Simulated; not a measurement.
We consider anti-La2O3-type Mg₃Sb₂, described by r²SCAN+rVV10 (plane waves, PAW).

Settings: plane-wave cutoff 560 eV, 12×12×6 k mesh (along the axes of the cell as run), Fermi–Dirac smearing 0.01 eV, scalar-relativistic PAW data made under PBE.

Cell (relaxed at this level):

```xyz
5
Lattice="2.2763 -3.9427 0.0000 2.2763 3.9427 0.0000 0.0000 0.0000 7.2178" Properties=species:S:1:pos:R:3 pbc="T T T"
Mg     0.0000     0.0000     0.0000
Mg     2.2763     1.3142     4.5718
Mg     2.2763    -1.3142     2.6460
Sb     2.2763     1.3142     1.6443
Sb     2.2763    -1.3142     5.5735
```

**Question.** Give the computed pressure derivative B′ of the bulk modulus, band gap, bulk modulus B0 and direct gap at Γ.

**Answer.** 
- pressure derivative B′ of the bulk modulus = 4.2
- band gap = 0.56 eV
- bulk modulus B0 = 47.2 GPa
- direct gap at Γ = 1.79 eV

Note: the bulk modulus comes from volumes at which shape and atoms were relaxed.

Spin–orbit coupling is not included; with these elements it can move the gap by several tenths of an eV or more.

The computed numbers hold no vibrational or temperature effects.
